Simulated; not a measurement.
Reactions of C4H5F, SMILES `C#CCCF`.

Gas-phase electronic energies from the program, PBE0-D4/def2-TZVP geometries. CBS: MP2 limit from def2 TZ/QZ plus the TZ coupled-cluster correction, frozen cores. This one scheme is used for every species. DFT in def2-TZVPP. Each species was taken in one conformer, which may not be the lowest.

```csv
reaction,ωB97X-V (kcal/mol),CCSD(T)/CBS(def2) (kcal/mol)
`C#CCCF` + `OCF` → `FCOCF` + `C#CC`,0.4,2.0
`C#CCCF` + CH₃SH → `C#CSC` + `CCF`,0.5,0.4
`C#CCCF` + `CCO` → `C#CCOCC` + `CF`,10.9,11.7
`C#CCCF` + `SS` → `C#CSS` + `CCF`,2.3,1.9
`C#CCCF` + HCl → `FCCCl` + `C#C`,9.6,9.3
`C#CCCF` + `CSS` → `CSSCF` + `C#CC`,-1.9,-1.7
```

Largest T1 diagnostic: 0.014, for `C#CSS`.

Wall times of runs on species here: PBE0-D4/def2-TZVP vibrational analysis (15 runs), 1.5 s to 3.2 min each. They ran on 2 to 4 threads of various Arm Neoverse and Intel Xeon processors (where recorded). Some shared hosts; development build.
